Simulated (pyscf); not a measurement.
Four-centre exchange: HO–Nb(F)(F)(F)–F + hydrogen fluoride (HF) -> HO–Nb(F)(F)(F)–F + hydrogen fluoride (HF)

Gas phase, singlet surface, charge 0. Bonds broken: Nb2–F3, F8–H9. Bonds formed: Nb2–F8, F3–H9. PySCF, gas phase, ωB97X-D3(BJ)/def2-SVP geometries.

Transition state (Å):

```xyz
9

O     -2.2964    -0.8128     0.4692
Nb    -0.8110     0.2360     0.4128
F     -1.5866     1.4688     1.9475
F     -1.4692     1.5352    -0.7508
F      0.2526    -0.5096    -0.8886
F      0.1336    -0.6076     1.7803
H     -3.1591    -1.0766     0.8065
F      0.3652     1.8743     1.0543
H     -0.5541     1.9811     1.7271
```

One imaginary mode, 492i cm⁻¹; descent along it reached the two sides named, in the forms told below.

```
bond    change  reactant side (Å)  saddle  product side
------  ------  -----------------  ------  ------------
Nb2–F3  breaks              1.900   2.116         2.372
F8–H9   breaks              0.939   1.144         1.881
Nb2–F8   forms              2.372   2.116         1.909
F3–H9    forms              2.013   1.174         0.944
```

Electronic energies relative to the separated reactants (kcal/mol):

| level | barrier | reaction energy | reverse barrier |
|---|---|---|---|
| ωB97X-D3(BJ)/def2-TZVP | -3.0 | 0.0 | -3.0 |
| PBE/def2-TZVP | -2.8 | 0.0 | -2.8 |
| r²SCAN/def2-TZVP | -5.1 | 0.0 | -5.1 |
| B3LYP-D3(BJ)/def2-TZVP | -2.1 | 0.0 | -2.1 |
| PBE0-D3(BJ)/def2-TZVP | -2.5 | 0.0 | -2.5 |
| M06-2X/def2-TZVP | -5.7 | 0.0 | -5.7 |
| ωB97M-D3(BJ)/def2-TZVP | -2.3 | 0.0 | -2.3 |
| HF/def2-TZVP | 7.5 | 0.0 | 7.5 |

With ωB97M-D3(BJ)/def2-TZVP energies and thermal terms (ideal gas, 1 atm, RRHO with modes under 100 cm⁻¹ raised to 100, one conformer, R ln 2 for chiral ones without a mode under 150 cm⁻¹), in kcal/mol:

| T (K) | ΔH‡ | ΔG‡ | ΔH | ΔG |
|---|---|---|---|---|
| 298 | -3.5 | 6.6 | 0.0 | 0.0 |
| 600 | -3.9 | 17.0 | 0.0 | 0.0 |
| 900 | -3.7 | 27.4 | 0.0 | 0.0 |
| 1200 | -3.3 | 37.7 | 0.0 | 0.0 |

On the reactant side the descent ends in an adduct with a F–Nb contact, 11.2 kcal/mol under the separated species and 8.3 kcal/mol under the saddle at ωB97X-D3(BJ)/def2-TZVP. On the product side the descent ends in an adduct with a F–Nb contact, 10.3 kcal/mol under the separated species and 7.3 kcal/mol under the saddle at ωB97X-D3(BJ)/def2-TZVP. At ωB97X-D3(BJ), PBE, r²SCAN, B3LYP-D3(BJ), PBE0-D3(BJ), M06-2X, ωB97M-D3(BJ) the saddle lies under the separated reactants, which points to a path from their complex (located at ωB97X-D3(BJ) alone). At ωB97X-D3(BJ), PBE, r²SCAN, B3LYP-D3(BJ), PBE0-D3(BJ), M06-2X, ωB97M-D3(BJ) the saddle lies under the separated products, which points to a path from their complex (located at ωB97X-D3(BJ) alone). What is counted as formed (F–Nb) is already present as a longer contact in the reactant adduct; forming that adduct is a step of its own. What is counted as broken (F–Nb) persists as a longer contact in the product adduct; parting that adduct is a step of its own. One saddle was located; it need not be the lowest between these sides. Elements past Kr carry the def2 core potentials, without spin-orbit coupling.
